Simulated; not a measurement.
Computed with CAM-B3LYP-D3(BJ)/def2-TZVP. No frequencies were computed at this level.

Input:
```yaml
crystal:
  periodic: [false, false, false]
  atoms:
    - { symbol: C, position_ang: [-0.070834, -0.977174, 1.287342] }
    - { symbol: C, position_ang: [-1.082156, 0.124555, 1.281861] }
    - { symbol: C, position_ang: [-2.163002, -0.654323, 0.602354] }
    - { symbol: C, position_ang: [-1.457079, -1.212382, 1.796863] }
    - { symbol: H, position_ang: [0.224148, -1.42345, 0.343565] }
    - { symbol: H, position_ang: [0.732698, -0.923513, 2.011618] }
    - { symbol: H, position_ang: [-1.063499, 1.111576, 1.690084] }
    - { symbol: H, position_ang: [-1.965014, -1.085631, -0.373179] }
    - { symbol: H, position_ang: [-3.18507, -0.318945, 0.728918] }
    - { symbol: H, position_ang: [-1.820096, -1.586371, 2.729362] }
basis:
  gaussian: { orbitals: def2-tzvp }
hamiltonian:
  xc: cam_b3lyp
  dispersion: d3bj
relax:
  max_steps: 150
```

Output:

```
Functional definition: CAM-B3LYP
984 factors; their error is unknown
328 factors; integrals over basis functions are off by at most 4.5e-7 eV
mean field evaluation 1: about -4236.0710 eV, gradient 5.3e1 eV
mean field evaluation 2: about -4235.9565 eV, gradient 5.4e1 eV
mean field evaluation 4: about -4242.5356 eV, gradient 1.4e0 eV
mean field evaluation 8: about -4242.5089 eV, gradient 7.3e-2 eV
mean field evaluation 16: about -4242.5090 eV, gradient 1.4e-5 eV
mean field -4242.50895044 eV, -155.9093282528 hartree, gradient 4.5e-6 eV, S^2 0.000000; 0 other end points of the search recorded, 0 dependent functions left out
reference -4242.50906870 eV, -155.9093325989 hartree; 15, 15 occupied and 145, 145 virtual orbitals, 984 factors
relax step   1: F+E_penalty+E_count = -4242.62489541 eV  Δ(F+E_penalty+E_count) = +0.000e0 eV  max|allowed force component| = 9.357e-1 eV/Å  Δτ_max = 0.0000 Å  (29 SCF iters, accepted)
these checks for a lower state are left out or cut short: starts, cluster_reference, orbital_swaps, neighbouring_geometries, increment
984 factors; their error is unknown
328 factors; integrals over basis functions are off by at most 4.5e-7 eV
mean field -4242.53115418 eV, -155.9101442254 hartree, gradient 2.4e-5 eV, S^2 0.000000; 0 other end points of the search recorded, 0 dependent functions left out
reference -4242.53127253 eV, -155.9101485747 hartree; 15, 15 occupied and 145, 145 virtual orbitals, 984 factors
relax step   2: F+E_penalty+E_count = -4242.64702973 eV  Δ(F+E_penalty+E_count) = -2.213e-2 eV  max|allowed force component| = 2.892e-1 eV/Å  Δτ_max = 0.0293 Å  (32 SCF iters, accepted)
these checks for a lower state are left out or cut short: starts, cluster_reference, orbital_swaps, neighbouring_geometries, increment
984 factors; their error is unknown
328 factors; integrals over basis functions are off by at most 4.6e-7 eV
mean field evaluation 32: about -4242.5397 eV, gradient 2.4e-5 eV
mean field -4242.53971417 eV, -155.9104587992 hartree, gradient 2.4e-5 eV, S^2 0.000000; 0 other end points of the search recorded, 0 dependent functions left out
reference -4242.53983258 eV, -155.9104631505 hartree; 15, 15 occupied and 145, 145 virtual orbitals, 984 factors
relax step   3: F+E_penalty+E_count = -4242.65562077 eV  Δ(F+E_penalty+E_count) = -8.591e-3 eV  max|allowed force component| = 2.293e-1 eV/Å  Δτ_max = 0.0356 Å  (32 SCF iters, accepted)
these checks for a lower state are left out or cut short: starts, cluster_reference, orbital_swaps, neighbouring_geometries, increment
984 factors; their error is unknown
328 factors; integrals over basis functions are off by at most 4.5e-7 eV
mean field -4242.54160739 eV, -155.9105283735 hartree, gradient 2.3e-5 eV, S^2 0.000000; 0 other end points of the search recorded, 0 dependent functions left out
reference -4242.54172578 eV, -155.9105327244 hartree; 15, 15 occupied and 145, 145 virtual orbitals, 984 factors
relax step   4: F+E_penalty+E_count = -4242.65753243 eV  Δ(F+E_penalty+E_count) = -1.912e-3 eV  max|allowed force component| = 4.647e-2 eV/Å  Δτ_max = 0.0177 Å  (32 SCF iters, accepted)
these checks for a lower state are left out or cut short: starts, cluster_reference, orbital_swaps, neighbouring_geometries, increment
984 factors; their error is unknown
328 factors; integrals over basis functions are off by at most 4.5e-7 eV
mean field -4242.54177423 eV, -155.9105345049 hartree, gradient 2.3e-5 eV, S^2 0.000000; 0 other end points of the search recorded, 0 dependent functions left out
reference -4242.54189263 eV, -155.9105388560 hartree; 15, 15 occupied and 145, 145 virtual orbitals, 984 factors
relax step   5: F+E_penalty+E_count = -4242.65769959 eV  Δ(F+E_penalty+E_count) = -1.672e-4 eV  max|allowed force component| = 1.364e-2 eV/Å  Δτ_max = 0.0071 Å  (32 SCF iters, accepted)
these checks for a lower state are left out or cut short: starts, cluster_reference, orbital_swaps, neighbouring_geometries, increment
984 factors; their error is unknown
328 factors; integrals over basis functions are off by at most 4.5e-7 eV
mean field -4242.54181889 eV, -155.9105361462 hartree, gradient 2.3e-5 eV, S^2 0.000000; 0 other end points of the search recorded, 0 dependent functions left out
reference -4242.54193727 eV, -155.9105404964 hartree; 15, 15 occupied and 145, 145 virtual orbitals, 984 factors
relax step   6: F+E_penalty+E_count = -4242.65774806 eV  Δ(F+E_penalty+E_count) = -4.847e-5 eV  max|allowed force component| = 1.235e-2 eV/Å  Δτ_max = 0.0028 Å  (33 SCF iters, accepted)
these checks for a lower state are left out or cut short: starts, cluster_reference, orbital_swaps, neighbouring_geometries, increment
984 factors; their error is unknown
328 factors; integrals over basis functions are off by at most 4.5e-7 eV
mean field evaluation 64: about -4242.5418 eV, gradient 2.3e-5 eV
mean field -4242.54182924 eV, -155.9105365263 hartree, gradient 2.3e-5 eV, S^2 0.000000; 0 other end points of the search recorded, 0 dependent functions left out
reference -4242.54194763 eV, -155.9105408771 hartree; 15, 15 occupied and 145, 145 virtual orbitals, 984 factors
relax step   7: F+E_penalty+E_count = -4242.65775480 eV  Δ(F+E_penalty+E_count) = -6.739e-6 eV  max|allowed force component| = 1.945e-3 eV/Å  Δτ_max = 0.0006 Å  (33 SCF iters, accepted)
984 factors; their error is unknown
328 factors; integrals over basis functions are off by at most 4.5e-7 eV
mean field -4242.54182924 eV, -155.9105365263 hartree, gradient 2.3e-5 eV, S^2 0.000000; 1 other end points of the search recorded, 0 dependent functions left out
reference -4242.54194763 eV, -155.9105408771 hartree; 15, 15 occupied and 145, 145 virtual orbitals, 984 factors
Total energy: -4242.65787319 eV, -155.9148010630 hartree
Atom 0 at    -0.054175    -0.982848     1.284741 Å, force    -0.001945     0.000778     0.000604 eV/Å
Atom 1 at    -1.073182     0.102665     1.244134 Å, force     0.000044    -0.001162    -0.000681 eV/Å
Atom 2 at    -2.175844    -0.655444     0.590094 Å, force     0.001357     0.000269     0.001685 eV/Å
Atom 3 at    -1.445892    -1.226382     1.756096 Å, force     0.000449     0.000284    -0.001238 eV/Å
Atom 4 at     0.276954    -1.435058     0.351872 Å, force     0.000282    -0.000266    -0.000486 eV/Å
Atom 5 at     0.715692    -0.906341     2.043816 Å, force     0.000316    -0.000048     0.000106 eV/Å
Atom 6 at    -1.085670     1.060151     1.733565 Å, force     0.000023     0.000558     0.000192 eV/Å
Atom 7 at    -2.013564    -1.081599    -0.398056 Å, force    -0.000008    -0.000222    -0.000581 eV/Å
Atom 8 at    -3.185959    -0.304260     0.766392 Å, force    -0.000317     0.000050    -0.000101 eV/Å
Atom 9 at    -1.808263    -1.516541     2.726134 Å, force    -0.000201    -0.000241     0.000500 eV/Å
Dipole moment:    -0.033759     0.060098     0.131437 e Å
```

Cost: very roughly 40 core-seconds.
